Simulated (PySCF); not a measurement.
Gas-phase reaction: Al2H6 + 2 C4H6 (cyclic) → 2 AlH(CH3)2 + 2 C2H2 (acetylene)

Method: PySCF energies plus ideal-gas RRHO corrections (1 bar). † marks an energy on the PBE0/def2-TZVP geometry and frequencies; other levels use their own. All species are closed-shell singlets. Al2H6, AlH(CH3)2: computed as isolated molecules; such fragments, hydroxides, amides, oligomers or adducts are transient or little studied in the gas.

PBE0/def2-QZVP† gives ΔH°(298 K) = 80 kJ.

Problem. What do M06-2X/def2-TZVP†, BLYP/def2-TZVP†, PBE0/def2-TZVP give?

Solution. M06-2X/def2-TZVP†: 16 kJ; BLYP/def2-TZVP†: -17 kJ; PBE0/def2-TZVP: 88 kJ. For scale, ΔH°(298 K) is 80 kJ at this level, 40 kJ at ωB97M-V/def2-TZVP†, and runs from -17 to 161 kJ over the 19 levels computed.
